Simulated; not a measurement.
A run for the program: R-CCSD(T)/cc-pVTZ on C2H4 (SMILES C=C), 2S+1 = 1, a spin state set in the input, which need not be the lowest.

Input:
```yaml
crystal:
  periodic: [false, false, false]
  atoms:
    - {symbol: C, position_ang: [-0.66203009, -0.00497945, -0.01848744]}
    - {symbol: C, position_ang: [0.66203009, 0.00497945, 0.01848744]}
    - {symbol: H, position_ang: [-1.23918624, 0.91176517, -0.00780313]}
    - {symbol: H, position_ang: [-1.22384631, -0.93029085, -0.06097800]}
    - {symbol: H, position_ang: [1.23918624, -0.91176517, 0.00780313]}
    - {symbol: H, position_ang: [1.22384631, 0.93029085, 0.06097800]}
basis:
  gaussian:
    orbitals: cc-pVTZ
magnetization: {spin_polarized: false}
correlation: {method: ccsd_t, electrons: outside_noble_gas}
scf: {omitted_lower_state_checks: [cluster_reference]}
```

The log:

```
WARN dft: RAYON_NUM_THREADS=1 ignored (pool sized by the plan → 1); use --threads N
Functional definition: HF
these checks for a lower state are left out or cut short: cluster_reference
integrals: 0.17 GiB planned
648 factors; integrals over basis functions are off by at most 8.2e-4 eV
mean field: 0.17 GiB planned
mean field evaluation 1: about -2122.7560 eV, gradient 2.4e1 eV
mean field evaluation 2: about -2122.7578 eV, gradient 2.4e1 eV
mean field evaluation 4: about -2124.2174 eV, gradient 2.0e0 eV
mean field evaluation 8: about -2124.2308 eV, gradient 7.7e-5 eV
mean field -2124.23077513 eV, -78.0640411306 hartree, gradient 1.9e-6 eV, S^2 0.000000; 0 other end points of the search recorded, 0 dependent functions left out
2 core orbitals not correlated
reference -2124.23077513 eV, -78.0640411306 hartree; 6, 6 occupied and 108, 108 virtual orbitals, 648 factors
second order -9.12027442 eV of doubles, -0.00000000 eV of singles
coupled cluster: 0.35 GiB planned
cycle   1  -9.48482409 eV  change   -3.6e-1 eV  update   6.3e-2
cycle   2  -9.74281424 eV  change   -2.6e-1 eV  update   2.1e-2
cycle   3  -9.78812050 eV  change   -4.5e-2 eV  update   8.8e-3
cycle   4  -9.78749154 eV  change    6.3e-4 eV  update   2.4e-3
cycle   5  -9.78798567 eV  change   -4.9e-4 eV  update   5.0e-4
cycle   6  -9.78797787 eV  change    7.8e-6 eV  update   1.2e-4
cycle   7  -9.78798657 eV  change   -8.7e-6 eV  update   2.5e-5
cycle   8  -9.78799617 eV  change   -9.6e-6 eV  update   7.0e-6
perturbative correction -0.40508922 eV, -0.0148867541 hartree
Total energy: -2134.42386051 eV, -78.4386301094 hartree
Checks for a lower state left out: cluster_reference
```

Self-consistency was reached.

Cost: around 2.8 core-seconds (rough).
